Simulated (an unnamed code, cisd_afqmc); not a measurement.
Species: ClF, charge 0, singlet. ClF (SMILES FCl).
B3LYP-D3(BJ)/def2-TZVP minimum from the unnamed code:
```
F
Cl 1 1.6409
```
Charge 0, spin multiplicity 1.

Atomisation energy term by term, kcal/mol (programs: unnamed code, cisd_afqmc). Open shells are spin-unrestricted; no spin-orbit coupling. Correlated methods leave the cores frozen. Rows without X2C or -DK are non-relativistic. The Monte Carlo rows (phaseless AFQMC, CISD trial, step 0.005/hartree) carry one-sigma bars that omit the constraint's bias. Outlying blocks are dropped, and bars are widened where a walk drifts. Over all cases where full CI ran beside it in this data, AFQMC minus full CI had a median of +0.1 mEh and passed +0.4 mEh in a tenth of the cases. CBS(X,Y): correlation extrapolated as X^-3, Hartree-Fock from the larger set (Q,5: extrapolated as (X+1)exp(-9√X)). A bracket is a step between two methods taken in the basis named. 'core' is core correlation in cc-pwCVTZ (1s frozen past Ne), 'X2C' scalar relativity in cc-pVTZ-DK, both at CCSD(T).

```csv
term,basis,kcal/mol
Hartree-Fock,"CBS(cc-pV(Q+d)Z,cc-pV(5+d)Z)",8.14
CCSD correlation,"CBS(cc-pV(Q+d)Z,cc-pV(5+d)Z)",48.94
(T),"CBS(cc-pV(Q+d)Z,cc-pV(5+d)Z)",5.52
CCSDT(Q) - CCSD(T),cc-pV(Q+d)Z,0.26
CCSDTQ - CCSDT(Q),cc-pV(D+d)Z,-0.05
core correlation,cc-pwCVTZ,0.19
scalar relativity,"X2C, cc-pVTZ-DK",-0.16
minus zero-point energy,"B3LYP-D3(BJ)/def2-TZVP, harmonic",-1.12
sum: D0,,61.7
```

The step beyond CCSD(T) by other levels: CCSDTQ in cc-pV(D+d)Z 0.46; AFQMC/CISD in cc-pV(D+d)Z 0.53 ± 0.27; CCSDT(Q) in cc-pV(D+d)Z 0.51; CCSDT(Q) in cc-pV(T+d)Z 0.27 kcal/mol.
